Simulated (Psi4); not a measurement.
# C3H5N (isocyanoethane): CAM-B3LYP/cc-pVDZ

Aim: the vertical ionisation energy of C3H5N (isocyanoethane) at CAM-B3LYP/cc-pVDZ, from 2 runs. 

The calculation is run with Psi4 1.11.

2 further runs of the same task are left out: 1 that didn't finish, 1 set aside as unsound or not needed.

## 1. Starting point

C3H5N: 9 atoms, total charge 0, spin state singlet. As SMILES, `[C-]#[N+]CC`. Geometry: relaxed at PBE0-D4/def2-TZVP.

Bond lengths: C1–N2 1.165 Å, N2–C3 1.417 Å, C3–C4 1.518 Å, C3–H5 1.093 Å, C3–H6 1.093 Å, C4–H7 1.091 Å, C4–H8 1.091 Å, C4–H9 1.091 Å. Some angles: C1–N2–C3 178.6°, N2–C3–C4 111.8°, N2–C3–H5 108.0°, N2–C3–H6 108.0°, C4–C3–H5 110.8°, C4–C3–H6 110.8°, C3–C4–H7 110.8°, C3–C4–H8 110.8°, C3–C4–H9 109.7°, H5–C3–H6 107.3°.

## 2. Energy and gradient at CAM-B3LYP/cc-pVDZ

File calc.py:

```python
import psi4

psi4.set_memory('2200 MB')
psi4.set_num_threads(1)
psi4.core.set_output_file('output.dat', False)

m = psi4.geometry("""
0 1
C      1.232650     0.046730    -2.266050
N      0.858980     0.253530    -1.182610
C      0.382160     0.480090     0.131970
C     -0.724640    -0.489270     0.504440
H      1.227830     0.386240     0.818170
H      0.029280     1.513070     0.189220
H     -0.368360    -1.519080     0.457970
H     -1.572560    -0.386940    -0.173920
H     -1.065320    -0.284360     1.520790
units angstrom
symmetry c1
no_reorient
no_com
""")

psi4.set_options({
    'basis': 'cc-pVDZ',
    'puream': True,
    'e_convergence': 1e-09,
    'd_convergence': 1e-08,
    'scf_type': 'pk',
    'dft_radial_points': 99,
    'dft_spherical_points': 590,
})

energy_value, wavefunction = psi4.gradient('CAM-B3LYP', molecule=m, return_wfn=True)
psi4.oeprop(wavefunction, 'LOWDIN_CHARGES', 'WIBERG_LOWDIN_INDICES', 'QUADRUPOLE')
print('gradient / Eh bohr^-1')
print(energy_value.np.round(6))
print(f'energy = {wavefunction.energy():.10f} Eh')
for k, v in sorted(psi4.core.scalar_variables().items()):
    print(f'{k:45s} {v:18.10f}')
```

Launch:

```bash
$ python calc.py
```

output.dat (excerpt; [...] marks lines left out):

```text
[...]
  Running in c1 symmetry.
[...]
  Nuclear repulsion =  105.715644660212376
[...]
  Multiplicity = 1
[...]
  Nalpha       = 15
  Nbeta        = 15
[...]
    Number of basis functions: 81
[...]
   @RKS iter   1:  -171.78441356831055   -6.00203e-01   6.69076e-03 DIIS/ADIIS
[...]
   @RKS iter  12:  -171.94173869730849   -1.96110e-12   1.80451e-09 DIIS
[...]
    Orbital Energies [Eh]
    ---------------------
    Doubly Occupied:
       1A    -14.430610     2A    -10.332805     3A    -10.284532
       4A    -10.275912     5A     -1.038474     6A     -0.884263
       7A     -0.763050     8A     -0.619910     9A     -0.568008
      10A     -0.516313    11A     -0.469994    12A     -0.461209
      13A     -0.395803    14A     -0.392311    15A     -0.361432
[...]
  @RKS Final Energy:  -171.94173869730849
   => Energetics <=
    Nuclear Repulsion Energy =            105.7156446602123765
    One-Electron Energy =                -439.4329978288890288
    Two-Electron Energy =                 179.8004021911796428
    DFT Exchange-Correlation Energy =     -18.0247877198114956
    Empirical Dispersion Energy =           0.0000000000000000
    VV10 Nonlocal Energy =                  0.0000000000000000
    Total Energy =                       -171.9417386973084945
[...]
  -Total Gradient:
     Atom            X                  Y                   Z
    ------   -----------------  -----------------  -----------------
       1       -0.006233681900     0.003369734123     0.017915508839
       2        0.003720792857    -0.002123567891    -0.010881385508
       3        0.002178071302     0.001215993544    -0.001975429136
       4       -0.002093221715    -0.002144541911     0.000155297826
       5       -0.003719201321     0.000246917868    -0.003355510637
       6        0.001570173327    -0.004723271943    -0.000578843578
       7       -0.001804200117     0.005481548535     0.000292693342
       8        0.004495805525    -0.000443083145     0.003598789012
       9        0.001886393731    -0.000878633452    -0.005170868375
[...]
 Multipole Moments:
 ------------------------------------------------------------------------------------
     Multipole            Electronic (a.u.)      Nuclear  (a.u.)        Total (a.u.)
 ------------------------------------------------------------------------------------
 L = 1.  Multiply by 2.5417464519 to convert [e a0] to [Debye]
 Dipole X            :        -18.7047679           18.1503470           -0.5544208
 Dipole Y            :         -3.0376562            3.2294286            0.1917723
 Dipole Z            :         30.2072854          -28.8067583            1.4005271
 Magnitude           :                                                    1.5184318
 L = 2.  Multiply by 1.3450342976 to convert [e a0^2] to [Debye ang]
 Quadrupole XX       :       -103.6773010           84.1355143          -19.5417867
 Quadrupole XY       :        -25.1536414           25.3105450            0.1569036
[...]
```

The script printed:

```text
gradient / Eh bohr^-1
[[-0.006234  0.00337   0.017916]
 [ 0.003721 -0.002124 -0.010881]
 [ 0.002178  0.001216 -0.001975]
 [-0.002093 -0.002145  0.000155]
 [-0.003719  0.000247 -0.003356]
 [ 0.00157  -0.004723 -0.000579]
 [-0.001804  0.005482  0.000293]
 [ 0.004496 -0.000443  0.003599]
 [ 0.001886 -0.000879 -0.005171]]
energy = -171.9417386973 Eh
CURRENT ENERGY                                   -171.9417386973
CURRENT REFERENCE ENERGY                         -171.9417386973
DD SOLVATION ENERGY                                 0.0000000000
DFT FUNCTIONAL TOTAL ENERGY                      -171.9417386973
DFT TOTAL ENERGY                                 -171.9417386973
DFT VV10 ENERGY                                     0.0000000000
DFT XC ENERGY                                     -18.0247877198
GRID ELECTRONS ALPHA                               14.9999987403
GRID ELECTRONS BETA                                14.9999987403
GRID ELECTRONS TOTAL                               29.9999974806
NUCLEAR REPULSION ENERGY                          105.7156446602
ONE-ELECTRON ENERGY                              -439.4329978289
PCM POLARIZATION ENERGY                             0.0000000000
PE ENERGY                                           0.0000000000
SCF ITERATION ENERGY                             -171.9417386973
SCF ITERATIONS                                     12.0000000000
SCF TOTAL ENERGY                                 -171.9417386973
TWO-ELECTRON ENERGY                               179.8004021912
XC GRID RADIAL POINTS                              99.0000000000
XC GRID SPHERICAL POINTS                          590.0000000000
XC GRID TOTAL POINTS                           495042.0000000000
```

Run time: 42 s. Hardware: 1 thread of AMD EPYC 7R43 (Zen 3), shared host; peak memory 1.5 GiB.

## 3. The doublet cation

File calc.inp:

```
memory 2.2 GB

molecule system {
  1 2
  C      1.232650     0.046730    -2.266050
  N      0.858980     0.253530    -1.182610
  C      0.382160     0.480090     0.131970
  C     -0.724640    -0.489270     0.504440
  H      1.227830     0.386240     0.818170
  H      0.029280     1.513070     0.189220
  H     -0.368360    -1.519080     0.457970
  H     -1.572560    -0.386940    -0.173920
  H     -1.065320    -0.284360     1.520790
  units angstrom
  symmetry c1
}

set basis cc-pVDZ
set reference uks
set puream true
set e_convergence 1e-09
set d_convergence 1e-08
set scf_type pk
set dft_radial_points 99
set dft_spherical_points 590
set maxiter 100

e_tot, wfn = gradient('cam-b3lyp', return_wfn=True)
oeprop(wfn, 'MAYER_INDICES', 'LOWDIN_CHARGES', 'DIPOLE', title='CAM-B3LYP')
```

Launch:

```bash
$ psi4 calc.inp calc.out -n 1
```

calc.out (excerpt; [...] marks lines left out):

```text
[...]
  Running in c1 symmetry.
[...]
  Nuclear repulsion =  105.715644660212362
[...]
  Multiplicity = 2
[...]
  Nalpha       = 15
  Nbeta        = 14
[...]
    Number of basis functions: 81
[...]
   @UKS iter   1:  -171.35362110877483   -1.69410e-01   7.16719e-03 ADIIS/DIIS
[...]
   @UKS iter  18:  -171.53162136010639   -2.95586e-12   8.94569e-09 DIIS
[...]
   @S^2 Observed:                7.840655869E-01
[...]
  @UKS Final Energy:  -171.53162136010639
   => Energetics <=
    Nuclear Repulsion Energy =            105.7156446602123623
    One-Electron Energy =                -431.6894425515312150
    Two-Electron Energy =                 172.2484707742167700
    DFT Exchange-Correlation Energy =     -17.8062942430043165
    Empirical Dispersion Energy =           0.0000000000000000
    VV10 Nonlocal Energy =                  0.0000000000000000
    Total Energy =                       -171.5316213601063851
[...]
  -Total Gradient:
     Atom            X                  Y                   Z
    ------   -----------------  -----------------  -----------------
       1        0.016581035603    -0.009037059911    -0.047842435236
       2       -0.023694109025     0.010082288647     0.063282852179
       3        0.012349395129    -0.001946906352    -0.027023656759
       4        0.000423563165     0.005200252453     0.008516321600
       5       -0.008136186856     0.000784030462     0.001516594747
       6       -0.000656027678    -0.006245596010     0.005442240021
       7       -0.001679027820     0.005499832465    -0.001570508255
       8        0.005427028965    -0.001182234076     0.002158340148
       9       -0.000614540530    -0.003153234037    -0.004479381715
[...]
 Multipole Moments:
 ------------------------------------------------------------------------------------
     Multipole            Electronic (a.u.)      Nuclear  (a.u.)        Total (a.u.)
 ------------------------------------------------------------------------------------
 L = 1.  Multiply by 2.5417464519 to convert [e a0] to [Debye]
 Dipole X            :          3.9580184           -3.4250241            0.5329943
 Dipole Y            :          0.7694980           -0.5891335            0.1803646
 Dipole Z            :         -6.1652098            5.4722932           -0.6929166
 Magnitude           :                                                    0.8926072
[...]
```

It took 83 s on 1 thread of AMD EPYC 7R43 (Zen 3), shared host; peak memory 1.5 GiB.

## 4. Outcome

At CAM-B3LYP/cc-pVDZ:

```
                                          quantity          value
                       singlet C3H5N: total energy  -171.94174 Eh
                      singlet C3H5N: dipole moment         3.86 D
                        singlet C3H5N: HOMO energy       -9.84 eV
                        singlet C3H5N: LUMO energy        2.14 eV
                      singlet C3H5N: HOMO–LUMO gap       11.98 eV
           singlet C3H5N: largest force on an atom     0.991 eV/Å
                      doublet cation: total energy  -171.53162 Eh
doublet cation: HOMO energy (highest over α and β)      -16.79 eV
 doublet cation: LUMO energy (lowest over α and β)      -12.30 eV
                              doublet cation: ⟨S²⟩          0.784
          doublet cation: largest force on an atom     3.513 eV/Å
vertical ionisation energy (to the doublet cation)      11.160 eV
```

The vertical ionisation energy comes to 11.16 eV (1077 kJ/mol). The largest force (singlet C3H5N) is 0.99 eV/Å: the shape isn't a stationary point for this species at this level. −ε(HOMO) before ionisation, 9.84 eV, is 1.32 eV below this ionisation energy.
